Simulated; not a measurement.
The input, for the program:

```yaml
crystal:
  periodic: [false, false, false]
  atoms:
    - {symbol: P, position_ang: [0.045627, 0.000000, 0.000000]}
    - {symbol: H, position_ang: [0.161577, 0.000000, -1.514668]}
    - {symbol: H, position_ang: [-0.862630, 1.078238, 0.000000]}
    - {symbol: H, position_ang: [-0.862630, -1.078238, 0.000000]}
    - {symbol: H, position_ang: [0.161577, 0.000000, 1.514668]}
basis:
  gaussian: {orbitals: def2-SVP}
total_charge: 1
magnetization: {spin_polarized: true, initial_magnetization: 0}
hamiltonian: {xc: {name: PBE}}
correlation: {method: ccsd, electrons: outside_noble_gas}
accuracy: high
output: {forces: true}
```

```sh
$ dft run in.yaml --threads 1 --pin off --events-out ev --progress --plain --max-ram 2393MiB
```

Output:

```
807 factors; integrals over basis functions are off by at most 4.0e-9 eV
mean field evaluation 1: about -9334.5142 eV, gradient 1.6e1 eV
mean field evaluation 2: about -9334.5110 eV, gradient 1.6e1 eV
mean field evaluation 4: about -9336.1625 eV, gradient 2.7e0 eV
mean field evaluation 8: about -9336.2212 eV, gradient 5.2e-3 eV
mean field evaluation 16: about -9336.2212 eV, gradient 1.8e-8 eV
mean field -9336.22122717 eV, -343.0998017805 hartree, gradient 8.2e-9 eV, S^2 0.000000; 0 other end points of the search recorded, 0 dependent functions left out
5 core orbitals not correlated: weight in the atoms' cores, before any rotation towards them, 1.000 or more for the frozen orbitals, at most 0.000 for the correlated occupied ones
reference -9322.02814130 eV, -342.5782154950 hartree; 4, 4 occupied and 29, 29 virtual orbitals, 807 factors
second order -4.00945881 eV of doubles, -0.20462518 eV of singles
cycle   1  -4.71654414 eV  change   -5.1e-1 eV  update   5.5e-2
cycle   2  -4.91423091 eV  change   -2.0e-1 eV  update   2.1e-2
cycle   3  -4.93946726 eV  change   -2.5e-2 eV  update   5.7e-3
cycle   4  -4.94002841 eV  change   -5.6e-4 eV  update   1.7e-3
cycle   5  -4.93961658 eV  change    4.1e-4 eV  update   4.8e-4
cycle   6  -4.93970278 eV  change   -8.6e-5 eV  update   1.6e-4
cycle   7  -4.93974350 eV  change   -4.1e-5 eV  update   5.2e-5
cycle   8  -4.93974863 eV  change   -5.1e-6 eV  update   1.7e-5
cycle   9  -4.93974827 eV  change    3.6e-7 eV  update   5.6e-6
cycle  10  -4.93974987 eV  change   -1.6e-6 eV  update   2.0e-6
cycle  11  -4.93974978 eV  change    8.7e-8 eV  update   5.8e-7
cycle  12  -4.93974963 eV  change    1.5e-7 eV  update   1.7e-7
cycle  13  -4.93974956 eV  change    7.0e-8 eV  update   4.8e-8
cycle  14  -4.93974954 eV  change    1.6e-8 eV  update   2.1e-8
cycle  15  -4.93974954 eV  change    4.3e-9 eV  update   1.6e-8
cycle  16  -4.93974908 eV  change    4.6e-7 eV  update   9.0e-8
cycle  17  -4.93974897 eV  change    1.1e-7 eV  update   3.2e-8
cycle  18  -4.93974895 eV  change    2.0e-8 eV  update   7.9e-9
cycle  19  -4.93974894 eV  change    1.6e-9 eV  update   2.7e-9
cycle  20  -4.93974894 eV  change   5.8e-10 eV  update   1.3e-9
cycle  21  -4.93974894 eV  change  -6.0e-11 eV  update  4.3e-10
the calculation of the forces begins
Total energy: -9326.96789024 eV, -342.7597479204 hartree
Atom 0 at     0.045627     0.000000     0.000000 Å, force    -3.433130    -0.000000     0.000000 eV/Å
Atom 1 at     0.161577     0.000000    -1.514668 Å, force     1.772950     0.000000     1.715872 eV/Å
Atom 2 at    -0.862630     1.078238     0.000000 Å, force    -0.056384    -0.002015    -0.000000 eV/Å
Atom 3 at    -0.862630    -1.078238     0.000000 Å, force    -0.056384     0.002015    -0.000000 eV/Å
Atom 4 at     0.161577     0.000000     1.514668 Å, force     1.772950     0.000000    -1.715872 eV/Å
Dipole moment:     0.046546     0.000000    -0.000000 e Å
```

Forces (eV/Å):
```
P   -3.433  0.000  0.000
H    1.773  0.000  1.716
H   -0.056 -0.002  0.000
H   -0.056  0.002  0.000
H    1.773  0.000 -1.716
```

Ran on 1 thread of Arm Neoverse V1, shared host: 6.5 s wall, 0.18 GiB peak host memory.
